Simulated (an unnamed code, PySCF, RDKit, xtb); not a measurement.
Noncovalent pair: HF (SMILES F) (first 2 atoms) with HF (SMILES F); geometry from B3LYP-D3(BJ)/def2-TZVP, rigid monomers moved along the line of their centres of mass till H2···F3 is 2.08 Å.
(charge 0, multiplicity 1):
```xyz
4

F     -0.08442     0.71660    -0.14916
H     -0.04781     0.55089     0.76704
F      0.40323    -0.14721     2.66905
H      1.07811    -0.78398     2.66637
```

```tsv
level	interaction energy (kJ/mol)	minus CCSD(T)/CBS(aug-cc-pVTZ, aug-cc-pVQZ)	cost
UFF	21.0	38.5	-
GFN-FF	-19.0	-1.6	-
GFN1-xTB	-15.2	2.3	-
GFN2-xTB	-17.9	-0.4	-
HF/3-21G (no counterpoise)	-36.2	-18.7	-
HF/6-31G*	-18.1	-0.7	-
HF/6-31G* (no counterpoise)	-23.6	-6.1	-
HF/aug-cc-pVTZ	-15.4	2.0	-
r2SCAN-D4/def2-TZVPPD	-18.5	-1.0	×2
B3LYP/6-31G* (no counterpoise)	-29.6	-12.2	-
B3LYP/def2-TZVPPD	-16.4	1.1	×1
PBE0/def2-TZVPPD	-17.2	0.2	×1
PBE0-D4/def2-TZVPPD	-17.9	-0.4	×1
wB97X-V/def2-TZVPPD	-17.6	-0.1	×3
wB97M-V/def2-TZVPPD	-17.3	0.1	×3
MP2/6-31G* (no counterpoise)	-27.7	-10.2	-
MP2/aug-cc-pVDZ	-16.1	1.4	-
MP2/CBS(aug-cc-pVTZ, aug-cc-pVQZ)	-17.1	0.4	-
SCS-MP2/aug-cc-pVQZ	-16.0	1.5	-
CCSD(T)/CBS(aug-cc-pVTZ, aug-cc-pVQZ)	-17.5	0.0	×100*
```

 The comparison column counts from a level with limits of its own.

The rows run from -36.2 (HF/3-21G (no counterpoise)) to 21.0 kJ/mol (UFF). The dispersion term adds -0.6 in PBE0-D4. The 4 functionals in def2-TZVPPD without D3 or D4 span 1.2, from wB97X-V to B3LYP.

Monomers are frozen at their geometry in the pair; levels with a basis set take the counterpoise correction. Rows marked so take none. RDKit's UFF carries no charges.

Cores are frozen in the correlated methods. CBS(a, b) extrapolates the correlation energy as X⁻³ and adds the Hartree–Fock energy of set b. Rows in 3-21G, 6-31G* carry no dispersion term and start afresh at each structure (6-31G* with six Cartesian d functions). MP2/6-31G* freezes PySCF's default core.

Programs: unnamed code (Gaussian orbitals); PySCF for 3-21G rows, 6-31G* rows, the dispersion terms; RDKit for the force fields; xtb for the GFN methods.

Costs are rough ratios of core time to PBE/def2-TZVPPD (about 1.6 s over the structures, on one shared machine); a dash marks a level with no comparable run of its own. A star marks coupled-cluster runs past 200 virtual orbitals, where the program's memory plan changes under this machine's limit, so their costs aren't comparable with smaller runs.

The unnamed code is a program for electronic structure.
